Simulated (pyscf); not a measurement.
# Hydrogen shift: :HC–CH=CH₂ [triplet] -> :HC–CH=CH₂ [triplet]

Gas phase, triplet surface, charge 0. Bonds broken: C5–H6. Bonds formed: C2–H6. Single points on ωB97X-D3(BJ)/def2-SVP structures (PySCF, gas phase). MP2 and CC: frozen core, UHF for open shells. ΔMP2 is the change of the MP2 total energy from the triple- to the quadruple-zeta basis.

Transition state (Å):

```xyz
7

C     -0.4657    -0.5092     0.0422
C     -1.6357     0.2267     0.1461
H     -0.1327    -1.4115     0.5657
H     -2.5770     0.2005     0.7041
C      0.1499     0.2600    -0.9326
H     -1.0287     1.0163    -0.8424
H      1.0894     0.2788    -1.4940
```

One imaginary mode, 2232i cm⁻¹; descent along it reached the two sides named.

```tsv
bond	change	reactant side (Å)	saddle	product side
C5–H6	breaks	1.094	1.403	2.8
C2–H6	forms	2.8	1.403	1.094
```

Electronic energies in kJ/mol, relative to one minimum of the reactant (the minima reached by descent from the saddle lie slightly lower at ωB97X-D3(BJ)/def2-TZVP, so barriers from them are slightly higher at that level):

```json
[
 {"level": "ωB97X-D3(BJ)/def2-TZVP", "barrier": "211.9", "reaction energy": "0.0", "reverse barrier": "211.9"},
 {"level": "PBE/def2-TZVP", "barrier": "190.4", "reaction energy": "0.0", "reverse barrier": "190.4"},
 {"level": "r²SCAN/def2-TZVP", "barrier": "207.3", "reaction energy": "0.0", "reverse barrier": "207.3"},
 {"level": "B3LYP-D3(BJ)/def2-TZVP", "barrier": "212.8", "reaction energy": "0.0", "reverse barrier": "212.8"},
 {"level": "PBE0-D3(BJ)/def2-TZVP", "barrier": "205.1", "reaction energy": "0.0", "reverse barrier": "205.1"},
 {"level": "M06-2X/def2-TZVP", "barrier": "219.0", "reaction energy": "0.0", "reverse barrier": "219.0"},
 {"level": "ωB97M-D3(BJ)/def2-TZVP", "barrier": "212.6", "reaction energy": "0.0", "reverse barrier": "212.6"},
 {"level": "HF/def2-TZVP", "barrier": "264.3", "reaction energy": "0.0", "reverse barrier": "264.3"},
 {"level": "MP2/def2-QZVPP", "barrier": "226.3", "reaction energy": "0.0", "reverse barrier": "226.3"},
 {"level": "CCSD/def2-TZVPP", "barrier": "221.9", "reaction energy": "0.0", "reverse barrier": "221.9"},
 {"level": "CCSD(T)/def2-TZVPP", "barrier": "213.2", "reaction energy": "0.0", "reverse barrier": "213.2"},
 {"level": "CCSD(T)/def2-TZVPP + ΔMP2(QZVPP)", "barrier": "212.0", "reaction energy": "0.0", "reverse barrier": "212.0"}
]
```

With CCSD(T)/def2-TZVPP + ΔMP2(QZVPP) energies and thermal terms (ideal gas, 1 atm, RRHO with modes under 100 cm⁻¹ raised to 100, one conformer, R ln 2 for rigid chiral ones), in kJ/mol:

```
T (K)    ΔH‡    ΔG‡   ΔH   ΔG
-----  -----  -----  ---  ---
298    197.4  199.9  0.0  0.0
600    196.5  202.7  0.0  0.0
900    195.5  205.9  0.0  0.0
1200   194.4  209.6  0.0  0.0
```

:HC–CH=CH₂ [triplet] lies 228.9 kJ/mol over its isomer H₂C=C=CH₂, and others may lie lower still (electronic energy, ωB97M-D3(BJ)). This is the saddle that the search found; another between the same sides may lie lower. The CCSD(T) − MP2 part came from the unnamed code, without density fitting, on the same reference. A UHF reference is spin-contaminated (<S²> up to 2.32), which harms MP2 most.
